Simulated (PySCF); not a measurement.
Gas-phase reaction: 2 H2O + CH3COOH + 2 C3H8 ⇌ 4 C2H5OH

Computed with PySCF and rigid-rotor harmonic-oscillator thermochemistry at 1 bar. 'Table' is the NASA 1993 thermochemical table (part measured, part estimated). S°(298 K) at PBE0/def2-TZVP differs from the NASA 1993 table for C2H5OH (-11 J/mol/K); whether the harmonic model or the table's entry is off was not settled. † marks an energy on the PBE0/def2-TZVP geometry and frequencies; other levels use their own. MP2 freezes the core. All species are closed-shell singlets. No R ln 2 is added for the mirror-image form of C2H5OH. MP2 isn't extrapolated to the basis-set limit; its ΔH°(298 K) is 197.9 kJ in def2-SVP and 196.1 kJ in def2-TZVPP. The harmonic model lacks anharmonicity and excited electronic states, which grow with temperature; levels with a mode under 35 cm⁻¹ are left out. Internal rotation in CH3COOH, C3H8, C2H5OH is treated as a harmonic vibration of one conformer, which makes the entropy rough.

```tsv
level	ΔH°(298 K), kJ	minus table	ΔG°(1200 K), kJ
table	185.5	-	286.7
BLYP/def2-TZVP†	187.2	1.7	339.1
HF/def2-TZVP†	178.7	-6.8	330.5
MP2/def2-SVP†	197.9	12.4	349.8
MP2/def2-TZVPP†	196.1	10.6	347.9
PBE/def2-SVP	154.9	-30.6	311.7
PBE0/def2-TZVP	169.7	-15.8	321.5
r2SCAN/def2-TZVP†	179.7	-5.8	331.5
LDA/def2-TZVP†	146.1	-39.4	298.0
ωB97M-V/def2-TZVP†	174.9	-10.6	326.7
```
